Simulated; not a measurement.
Born–Oppenheimer molecular dynamics of AlClH4 (6 atoms, charge 0, multiplicity 1). It starts from a rough guess of a transition structure, not a stationary point.

Theory: UKS B3LYP-D4/def2-SVP.

```
ensemble                      : NVE (velocity Verlet)
time step                     : 0.5 fs
steps asked                   : 150
starting velocities drawn for : 1000 K
seed                          : 968425
```

First frame:

```xyz
6
Properties=species:S:1:pos:R:3
Al -0.435 -0.537 -0.056
Cl 0.818 1.334 -1.352
H 0.092 -1.957 -0.320
H -1.947 -0.329 0.124
H 0.820 0.950 0.365
H 0.652 0.539 1.239
```

Problem. What does the run give?

Solution. All steps were run.

| Property | Result |
| --- | --- |
| steps done | 150 |
| time covered | 75 fs |
| mean temperature over the second half | 2361 K |
| spread of the potential energy over the second half | 34.7 meV per atom |
| mean potential energy of the second half above the start | -117.5 meV per atom |

The conserved energy stayed within 0.86 meV per atom of its start (net change -0.62 meV per atom), so the integration is sound. The system heated up, since it started high on the potential surface and ran downhill. A run of 0.075 ps of so small a system gives no equilibrium averages. The orbitals stay closed-shell, which can raise the energy where a bond breaks towards radicals; this wasn't checked here.

Problem. What happens to the structure?

Solution. The step under study would form Al1–H6, Cl2–H5 and break Al1–Cl2, H5–H6. These pairs go: Al1–H6 2.00 → 5.08 Å, Cl2–H5 1.76 → 6.10 Å, Al1–Cl2 2.60 → 2.43 Å, H5–H6 0.98 → 0.72 Å. In the last frame they stand as before the step (other bonds may differ from the relaxed reactants and products). It ends as AlClH2 + H2. Pairs count as bonded within 1.25 times the sum of covalent radii (0.12 Å more for H–H). Another seed would give other details.

Problem. How do temperature and energy run in time?

Solution. 
```
time (fs)  T (K)  potential energy less start (eV)  conserved less start (meV/atom)
      0.0   1000                             0.000                             0.00
      6.0    767                             0.120                            -0.03
     12.0   1045                            -0.025                            -0.24
     18.0   1887                            -0.463                            -0.66
     24.0   2096                            -0.565                             0.35
     30.0   3377                            -1.233                            -0.59
     36.0   2812                            -0.933                             0.58
     42.0   2051                            -0.545                            -0.27
     48.0   1886                            -0.456                             0.32
     54.0   2763                            -0.916                            -0.81
     60.0   2728                            -0.890                             0.58
     66.0   2854                            -0.961                            -0.43
     72.0   1689                            -0.354                             0.36
```

Time of the run: 8 min on 1 thread of Arm Neoverse N1, on a shared host, peak memory 0.13 GiB.
